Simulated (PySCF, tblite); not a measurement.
Isomers of C4H7F2 (doublet state), one GFN2-xTB conformer each. Single-point energies are computed at B3LYP/pcH-1 (PySCF, gas phase, no added dispersion term), electronic only. GFN2-xTB treats the open shell by occupation alone, and not every SCF solution was tested for stability.

| SMILES | GFN2-xTB relative energy (kcal/mol) |
| --- | --- |
| CCC[C](F)F | 0.5 |
| C[CH][C@@H](F)CF | 6.3 |
| [CH2]C[C@H](F)CF | 12.5 |
| CC(C)[C](F)F | 0.0 |

Conformers: `[CH3:1][CH2:2][CH2:3][C:4]([F:5])[F:6]` (doublet state) with C1–C2–C3–C4 180°, C2–C3–C4–F5 -67°; `[CH3:1][CH:2][C@@H:3]([F:4])[CH2:5][F:6]` (doublet state) with C1–C2–C3–F4 146°, C2–C3–C5–F6 70°; `[CH2:1][CH2:2][C@H:3]([F:4])[CH2:5][F:6]` (doublet state) with H–C1–C2–C3 -153° and 35°, C1–C2–C3–F4 -172°, C2–C3–C5–F6 -154°; `[CH3:1][CH:2]([CH3:3])[C:4]([F:5])[F:6]` (doublet state) with C1–C2–C4–F5 66°.

Q: What does B3LYP/pcH-1 give for the same structures?

A: 
| SMILES | B3LYP/pcH-1 E (Eh) | B3LYP/pcH-1 (kcal/mol) | GFN2-xTB (kcal/mol) | point group |
| --- | --- | --- | --- | --- |
| CC(C)[C](F)F | -356.29648 | 0.0 | 0.0 | C1 |
| CCC[C](F)F | -356.29551 | 0.6 | 0.5 | Cs |
| C[CH][C@@H](F)CF | -356.28226 | 8.9 | 6.3 | C1 |
| [CH2]C[C@H](F)CF | -356.27653 | 12.5 | 12.5 | C1 |

Both levels put the same isomer lowest; measured from each level's own lowest isomer, the values differ by up to 2.6 kcal/mol (C[CH][C@@H](F)CF: 6.3 against 8.9). As drawn, the lowest has two fluorines on one carbon, which the highest lacks. Neighbours under 5.0 kcal/mol apart (CC(C)[C](F)F and CCC[C](F)F; C[CH][C@@H](F)CF and [CH2]C[C@H](F)CF) can change places with a better method, another conformer or zero-point energy.

Q: What happens when harmonic zero-point energies from GFN2-xTB frequencies are added?

A: 
```json
{"SMILES": "CC(C)[C](F)F", "ZPE (kcal/mol)": "63.9", "electronic (kcal/mol)": "0.0", "with ZPE (kcal/mol)": "0.0"}
{"SMILES": "CCC[C](F)F", "ZPE (kcal/mol)": "64.1", "electronic (kcal/mol)": "0.6", "with ZPE (kcal/mol)": "0.9"}
{"SMILES": "C[CH][C@@H](F)CF", "ZPE (kcal/mol)": "62.1", "electronic (kcal/mol)": "8.9", "with ZPE (kcal/mol)": "7.2"}
{"SMILES": "[CH2]C[C@H](F)CF", "ZPE (kcal/mol)": "62.0", "electronic (kcal/mol)": "12.5", "with ZPE (kcal/mol)": "10.6"}
```

The zero-point energies span 2.1 kcal/mol. The order is unchanged.

Q: As an exercise, what shares would exp(−E/RT) give at 500 K from these electronic energies alone (no entropy, no degeneracies)?

A: RT = 0.994 kcal/mol: CC(C)[C](F)F 64.8 %, CCC[C](F)F 35.2 %, C[CH][C@@H](F)CF under 0.1 %, [CH2]C[C@H](F)CF under 0.1 %.

Wall time of the runs with 13 atoms in the input: PySCF (4 runs), 26 to 36 s each. They ran on one thread of Arm Neoverse V1 or Arm Neoverse V2. Each time covers all that its run computed. The hosts were shared with other jobs, which can slow a run.
